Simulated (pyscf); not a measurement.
One four-centre exchange on the singlet surface with elements of a group swapped. ωB97M-D3(BJ)/def2-TZVP, kJ/mol, from the separated reactants. Optimised with ωB97X-D3(BJ)/def2-SVP in PySCF.

```json
[
 {"step": "O=Cr(=O)(OH)–OH + HF -> O=Cr(=O)(OH)–F + H₂O", "barrier": "33.3", "reaction energy": "-17.7", "imaginary mode (i cm⁻¹)": "605"},
 {"step": "O=Cr(=O)(OH)–OH + HBr -> O=Cr(=O)(OH)–Br + H₂O", "barrier": "32.5", "reaction energy": "-30.8", "imaginary mode (i cm⁻¹)": "455"},
 {"step": "O=W(=O)(OH)–OH + HCl -> O=W(=O)(OH)–Cl + H₂O", "barrier": "28.9", "reaction energy": "-19.4", "imaginary mode (i cm⁻¹)": "739"},
 {"step": "O=Mo(=O)(OH)–OH + HCl → O=Mo(=O)(OH)–Cl + H₂O", "barrier": "20.6", "reaction energy": "-26.2", "imaginary mode (i cm⁻¹)": "732"},
 {"step": "O=Cr(=O)(OH)–OH + HCl → O=Cr(=O)(OH)–Cl + H₂O", "reaction energy": "[?]"}
]
```

One reaction energy is withheld; supply it.


- O=Cr(=O)(OH)–OH + HCl → O=Cr(=O)(OH)–Cl + H₂O, reaction energy: -24.6

Row 1: On the reactant side the descent ends in a complex, 32.8 kJ/mol under the separated species and 65.2 kJ/mol under the saddle at ωB97X-D3(BJ)/def2-TZVP. Row 2: On the reactant side the descent ends in a complex, 22.9 kJ/mol under the separated species and 46.0 kJ/mol under the saddle at ωB97X-D3(BJ)/def2-TZVP. Row 3: On the reactant side the descent ends in a complex, 21.1 kJ/mol under the separated species and 32.3 kJ/mol under the saddle at ωB97X-D3(BJ)/def2-TZVP. On the product side the descent ends in an adduct with a O–W contact, 52.3 kJ/mol under the separated species and 97.3 kJ/mol under the saddle at ωB97X-D3(BJ)/def2-TZVP. Row 4: On the reactant side the descent ends in a complex, 24.7 kJ/mol under the separated species and 32.3 kJ/mol under the saddle at ωB97X-D3(BJ)/def2-TZVP. On the product side the descent ends in an adduct with a Mo–O contact, 40.6 kJ/mol under the separated species and 86.4 kJ/mol under the saddle at ωB97X-D3(BJ)/def2-TZVP. Each barrier is that of the saddle that its search found, and a lower one may exist. Elements up to Kr have no core potential and no relativistic terms here. Elements past Kr carry the def2 core potentials, without spin-orbit coupling.
